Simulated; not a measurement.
**C2H2 (acetylene): levels of theory compared**

Wanted: a comparison of 6 runs (UHF/STO-3G, PBE0/STO-3G, UPBE/STO-3G, wB97X/STO-3G, UMP2/STO-3G, CCSDT(Q)/STO-3G) of C2H2 (acetylene). 

Program for the calculation: unnamed code.

40 further runs of the same task are left out: 7 that didn't finish, 33 set aside as unsound or not needed.

## 1. The structure to begin with

C2H2 has 4 atoms, charge 0, and is taken as a singlet. SMILES: `C#C`. The C2–C1 distance was set to 1.496 Å, away from the relaxed value.

Bond lengths: C1–C2 1.496 Å, C1–H3 1.065 Å, C2–H4 1.065 Å. Angles: C1–C2–H4 180.0°, C2–C1–H3 180.0°.

## 2. The energy at UHF/STO-3G (run 1)

Input file in.yaml:

```yaml
crystal:
  periodic: [false, false, false]
  atoms:
    - {symbol: C, position_ang: [0.233257, -0.813175, 0.300609]}
    - {symbol: C, position_ang: [-0.155500, 0.542100, -0.200400]}
    - {symbol: H, position_ang: [0.509957, -1.777575, 0.657109]}
    - {symbol: H, position_ang: [-0.432200, 1.506500, -0.556900]}
basis:
  gaussian:
    orbitals: STO-3G
magnetization:
  spin_polarized: true
  initial_magnetization: 0
hamiltonian:
  xc: hf
accuracy: high
```

On the command line:

```sh
$ dft run in.yaml --threads 1 --pin off --max-ram 2610MiB --events-out events.jsonl --progress --plain --runs-dir runs
```

Log:

```text
Warning: RAYON_NUM_THREADS=1 ignored (pool sized by the plan → 1); use --threads N
Functional definition: HF
  name "HF"
  exchange = exact_x
  correlation = 0
186 factors; integrals over basis functions are off by at most 1.4e-8 eV
mean field evaluation 1: about -2058.6098 eV, gradient 7.4e0 eV
mean field evaluation 2: about -2058.5830 eV, gradient 7.3e0 eV
mean field evaluation 4: about -2059.1025 eV, gradient 2.0e-1 eV
mean field evaluation 8: about -2059.1027 eV, gradient 2.0e-4 eV
mean field evaluation 16: about -2061.8177 eV, gradient 2.0e0 eV
mean field evaluation 32: about -2058.6098 eV, gradient 7.4e0 eV
mean field -2061.85618594 eV, -75.7718172569 hartree, gradient 1.8e-8 eV, S^2 1.539100; 3 other end points of the search recorded, 0 dependent functions left out
reference -2061.85618594 eV, -75.7718172569 hartree; 7, 7 occupied and 5, 5 virtual orbitals, 186 factors
Total energy: -2061.85618594 eV, -75.7718172569 hartree
```

It took 0.08 s on 1 thread of Arm Neoverse V1, shared host.

## 3. The energy at PBE0/STO-3G (run 2)

Input file input.yaml:

```yaml
crystal:
  periodic: [false, false, false]
  atoms:
    - symbol: C
      position_ang: [0.233257, -0.813175, 0.300609]
    - symbol: C
      position_ang: [-0.155500, 0.542100, -0.200400]
    - symbol: H
      position_ang: [0.509957, -1.777575, 0.657109]
    - symbol: H
      position_ang: [-0.432200, 1.506500, -0.556900]
basis:
  gaussian: {orbitals: STO-3G}
hamiltonian: {xc: pbe0}
accuracy: high
```

On the command line:

```sh
$ dft run input.yaml --threads 1 --pin off --max-ram 2610MiB --events-out events.jsonl --progress --plain --runs-dir runs
```

Log:

```text
Warning: RAYON_NUM_THREADS=1 ignored (pool sized by the plan → 1); use --threads N
Functional definition: PBE0
  name "PBE0"
  parameter a = 0.25
  parameter kappa = 0.804
  parameter beta = 0.06672455060314922
  exchange = (1 - a)*pbe_x(kappa = kappa, mu = beta*pi^2/3) + a*exact_x
  correlation = pbe_c(beta = beta)
186 factors; integrals over basis functions are off by at most 1.4e-8 eV
mean field evaluation 1: about -2071.6587 eV, gradient 5.7e0 eV
mean field evaluation 2: about -2071.7958 eV, gradient 1.8e0 eV
mean field evaluation 4: about -2071.8080 eV, gradient 1.2e-1 eV
mean field evaluation 8: about -2071.7071 eV, gradient 1.7e-4 eV
mean field -2071.70710644 eV, -76.1338319080 hartree, gradient 1.2e-8 eV, S^2 0.000000; 0 other end points of the search recorded, 0 dependent functions left out
reference -2071.70710768 eV, -76.1338319537 hartree; 7, 7 occupied and 5, 5 virtual orbitals, 186 factors
Total energy: -2071.70710768 eV, -76.1338319537 hartree
```

It took 0.52 s on 1 thread of Arm Neoverse V1, shared host.

Runs 3 to 5 aren't shown in full; the table further down has their settings and results.

## 4. A single-point energy at CCSDT(Q)/STO-3G (run 6)

Changes to in.yaml since step 2:

```diff
@@ -10,7 +10,7 @@
     orbitals: STO-3G
-magnetization:
-  spin_polarized: true
-  initial_magnetization: 0
-hamiltonian:
-  xc: hf
 accuracy: high
+scf:
+  omitted_lower_state_checks: [cluster_reference, increment]
+correlation:
+  method: ccsdt_q
+  frozen_orbitals: {C: 1, H: 0}
```

On the command line:

```sh
$ dft run in.yaml --threads 1 --pin off --max-ram 2610MiB --events-out events.jsonl --progress --plain --runs-dir runs
```

Log, shortened:

```text
Warning: RAYON_NUM_THREADS=1 ignored (pool sized by the plan → 1); use --threads N
[... 2 set-up lines as earlier in the session ...]
[...]
186 factors; integrals over basis functions are off by at most 1.4e-8 eV
[...]
mean field -2059.10265094 eV, -75.6706267122 hartree, gradient 3.0e-8 eV, S^2 0.000000; 0 other end points of the search recorded, 0 dependent functions left out; unrestricted orbitals would lower it
2 core orbitals not correlated: weight in the atoms' cores, before any rotation towards them, 1.000 or more for the frozen orbitals, at most 0.000 for the correlated occupied ones
reference -2059.10265094 eV, -75.6706267122 hartree; 5, 5 occupied and 5, 5 virtual orbitals, 186 factors
second order -6.65079135 eV of doubles, -0.00000000 eV of singles
cycle   1  -5.74749877 eV  change    8.6e-1 eV  update   1.2e-1
[...]
cycle  24  -6.81500220 eV  change   3.8e-10 eV  update  7.5e-11
perturbative correction -0.15537432 eV, -0.0057099009 hartree
WARN: these amplitudes may be one of several solutions (largest doubles amplitude 0.25, level shift 0.12 eV)
Total energy: -2066.07302746 eV, -75.9267833245 hartree
Checks for a lower state left out: cluster_reference, increment
```

It took 0.42 s on 1 thread of Arm Neoverse V1, shared host.

## 5. All runs side by side

| run | level | frozen core orbitals | energy (Eh) | wall time |
| --- | --- | --- | --- | --- |
| 1 | UHF/STO-3G | – | -75.771817 | 0.08 s |
| 2 | PBE0/STO-3G | – | -76.133832 | 0.52 s |
| 3 | UPBE/STO-3G | – | -76.142324 | 0.87 s |
| 4 | wB97X/STO-3G | – | -76.206077 | 2.2 s |
| 5 | UMP2/STO-3G | 2 | -75.830497 | 0.1 s |
| 6 | CCSDT(Q)/STO-3G | 2 | -75.926783 | 0.42 s |

## 6. Results

| quantity | value |
| --- | --- |
| run 6: total energy | -75.92678 Eh |
| run 6: correlation energy (2 core orbitals frozen) | -256.2 mEh |
| run 6: T1 diagnostic | 0.002 |

In words: Below the UHF energy at the same shape and in the same basis (STO-3G): UMP2 -58.7 mEh; CCSDT(Q) -155.0 mEh. Some of these start from another determinant than that one, so these aren't their correlation energies. Totals of different functionals can't be ranked against each other. In run 6 the log says that unrestricted orbitals would lower the reference, so the values rest on an unstable closed-shell determinant (other closed-shell runs at this shape may share the fault). In runs 1, 2, 3, 4, 5, 6 the basis is minimal, so the values are rough. Spin contamination of the reference: run 1 ⟨S²⟩ = 1.54, run 5 ⟨S²⟩ = 1.54. Where it is this large, the reference is a mixture of spin states, and values that rest on it are in doubt. All runs together took 4.2 s, the longest 2.2 s.
